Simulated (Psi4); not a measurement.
**SiH (SMILES [SiH]) at UTPSS/def2-TZVPD (sweep point 4)**

What is the vertical ionisation energy of SiH at UTPSS/def2-TZVPD (sweep point 4)? 

The calculation is run with Psi4 1.11.

### 1 The system as given

SiH has 2 atoms, charge 0, and is taken as a doublet. As SMILES, `[SiH]`. The shape is that of a GFN2-xTB optimisation.

Bond lengths: Si1–H2 1.517 Å.

### 2 The energy at UTPSS/def2-TZVPD (sweep point 4)

input.in

```
memory 1600 MB

molecule system {
  0 2
  Si     0.000000     0.000000     0.000000
  H      0.000000     0.000000     1.516560
  symmetry c1
}

set {
  basis                def2-TZVPD
  reference            uks
  puream               true
  scf_type             pk
  dft_radial_points    99
  dft_spherical_points 590
  maxiter              150
}

e_tot, wfn = energy("tpss", return_wfn=True)
print_variables()
```

The run is started by

```
$ psi4 -n 1 input.in input.out
```

input.out:

```text
[...]
  Running in c1 symmetry.
[...]
  Nuclear repulsion =    4.885056278274516
[...]
  Multiplicity = 2
[...]
  Nalpha       = 8
  Nbeta        = 7
[...]
    Number of basis functions: 52
[...]
   @UKS iter   1:  -289.98057592590453   -3.06130e-01   5.76229e-03 DIIS/ADIIS
[...]
   @UKS iter   8:  -290.01136931962856   -9.33682e-09   3.14639e-07 DIIS
[...]
   @S^2 Observed:                7.579472658E-01
[...]
    Orbital Energies [Eh]
    ---------------------
    Alpha Occupied:
       1A    -65.706660     2A     -5.137382     3A     -3.518432
       4A     -3.511877     5A     -3.505942     6A     -0.452805
       7A     -0.254719     8A     -0.170681
    Alpha Virtual:
       9A     -0.148899    10A      0.005906    11A      0.024559
      12A      0.069153    13A      0.069556    14A      0.071843
      15A      0.073420    16A      0.094255    17A      0.160897
      18A      0.171714    19A      0.175759    20A      0.228419
      21A      0.230011    22A      0.279965    23A      0.284955
      24A      0.297244    25A      0.317539    26A      0.320170
[...]
  @UKS Final Energy:  -290.01136931962856
   => Energetics <=
    Nuclear Repulsion Energy =              4.8850562782745159
    One-Electron Energy =                -411.0472295730166366
    Two-Electron Energy =                 137.3654087624946101
    DFT Exchange-Correlation Energy =     -21.2146047873810559
    Empirical Dispersion Energy =           0.0000000000000000
    VV10 Nonlocal Energy =                  0.0000000000000000
    Total Energy =                       -290.0113693196285567
[...]
 Multipole Moments:
 ------------------------------------------------------------------------------------
     Multipole            Electronic (a.u.)      Nuclear  (a.u.)        Total (a.u.)
 ------------------------------------------------------------------------------------
 L = 1.  Multiply by 2.5417464519 to convert [e a0] to [Debye]
 Dipole X            :          0.0000000            0.0000000            0.0000000
 Dipole Y            :          0.0000000            0.0000000            0.0000000
 Dipole Z            :         -1.2987461            1.3711443            0.0723982
 Magnitude           :                                                    0.0723982
[...]
```

It took 8.4 s on 1 thread of Intel Xeon 6975P-C (Granite Rapids), shared host; peak memory 0.63 GiB.

### 3 The singlet cation at the same level

input.in

```
memory 1.6 GB

molecule {
  1 1
  Si     0.000000     0.000000     0.000000
  H      0.000000     0.000000     1.516560
  symmetry c1
}

set {
  basis                def2-TZVPD
  reference            rks
  puream               true
  scf_type             pk
  dft_radial_points    99
  dft_spherical_points 590
}

energy_value = energy("tpss")
```

The run is started by

```
$ psi4 -n 1 input.in input.out
```

input.out:

```text
[...]
  Running in c1 symmetry.
[...]
  Nuclear repulsion =    4.885056278274516
[...]
  Multiplicity = 1
[...]
  Nalpha       = 7
  Nbeta        = 7
[...]
    Number of basis functions: 52
[...]
   @RKS iter   1:  -289.70047000308392   -2.60241e-02   4.42159e-03 DIIS/ADIIS
[...]
   @RKS iter   6:  -289.71466837871208   -4.99068e-08   5.18944e-07 DIIS
[...]
    Orbital Energies [Eh]
    ---------------------
    Doubly Occupied:
       1A    -66.065498     2A     -5.488809     3A     -3.868382
       4A     -3.868382     5A     -3.853368     6A     -0.738822
       7A     -0.532346
[...]
  @RKS Final Energy:  -289.71466837871208
   => Energetics <=
    Nuclear Repulsion Energy =              4.8850562782745159
    One-Electron Energy =                -406.0898030937851217
    Two-Electron Energy =                 132.4448352972588623
    DFT Exchange-Correlation Energy =     -20.9547568604603534
    Empirical Dispersion Energy =           0.0000000000000000
    VV10 Nonlocal Energy =                  0.0000000000000000
    Total Energy =                       -289.7146683787120764
[...]
 Multipole Moments:
 ------------------------------------------------------------------------------------
     Multipole            Electronic (a.u.)      Nuclear  (a.u.)        Total (a.u.)
 ------------------------------------------------------------------------------------
 L = 1.  Multiply by 2.5417464519 to convert [e a0] to [Debye]
 Dipole X            :         -0.0000000            0.0000000           -0.0000000
 Dipole Y            :          0.0000000            0.0000000            0.0000000
 Dipole Z            :         -1.1833514            1.3711443            0.1877929
 Magnitude           :                                                    0.1877929
[...]
```

It took 5.1 s on 1 thread of Intel Xeon 6975P-C (Granite Rapids), shared host; peak memory 0.63 GiB.

### 4 Outcome

Level: UTPSS/def2-TZVPD (sweep point 4).

| quantity | value |
| --- | --- |
| doublet SiH: total energy | -290.01137 Eh |
| doublet SiH: dipole moment | 0.18 D |
| doublet SiH: HOMO energy (highest over α and β) | -4.64 eV |
| doublet SiH: LUMO energy (lowest over α and β) | -4.05 eV |
| doublet SiH: ⟨S²⟩ | 0.758 |
| singlet cation: total energy | -289.71467 Eh |
| singlet cation: HOMO energy | -14.49 eV |
| singlet cation: LUMO energy | -11.40 eV |
| singlet cation: HOMO–LUMO gap | 3.08 eV |
| vertical ionisation energy (to the singlet cation) | 8.074 eV |

What this shows: Removing an electron at fixed nuclei costs 8.07 eV (779 kJ/mol). Only the singlet of the ionised species was computed; a triplet could lie lower.
